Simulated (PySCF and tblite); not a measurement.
C₃H₇F, numbered as in [CH3:1][CH2:2][CH2:3][F:4]. The ensemble was built from 90 distance-geometry starts (ETKDG and KDG, MMFF94s, GFN2-xTB) and rests on PBE0-D3(BJ)/def2-SVP geometries. Energies: CAM-B3LYP-D3(BJ)/def2-TZVP (IEF-PCM, chloroform), with GFN2-xTB thermal terms (modes under about 100 cm⁻¹ blended into free rotors). Symmetry numbers and mirror images are counted. Conformers within 3 kcal/mol (GFN2-xTB free energy) were kept, 8 at most. GIAO shieldings: wB97X-D/pcSseg-1 (IEF-PCM, chloroform). Couplings: B3LYP/pcJ-1 (gas phase; spin-dipole term only for pairs with B, N, F, Si or P). Shifts are against TMS (¹H), TMS (¹³C), CFCl3 (¹⁹F) at the same level. Run with PySCF (density fitting) and tblite.

Torsions listed: C1–C2–C3–F4. Of a mirror pair one member is shown.

Two conformers hold nearly all the population. I: -60°; δ(F4) = -242.76 ppm. II: 180°; δ(F4) = -231.99 ppm. The average over the ensemble at 298.15 K is -239.61 ppm.

Q: What populations and free-energy difference follow from a two-state model?

A: p(I) = (-239.61 − (-231.99))/(-242.76 − (-231.99)) = 0.71, so K = p(II)/p(I) = 0.41 and G(II) − G(I) = −RT ln K = 0.52 kcal/mol. One of the two counts twice, as a mirror pair, which this difference holds. The weights computed directly are 70.8 % and 29.2 %.

Unscaled ¹⁹F shifts at such levels can be off by tens of ppm; differences between conformers or isomers are more reliable.

Cost: the run behind this (11 atoms in its input) took 73 s of wall time on one thread of Arm Neoverse V1. The host was shared with other jobs, which can slow a run.
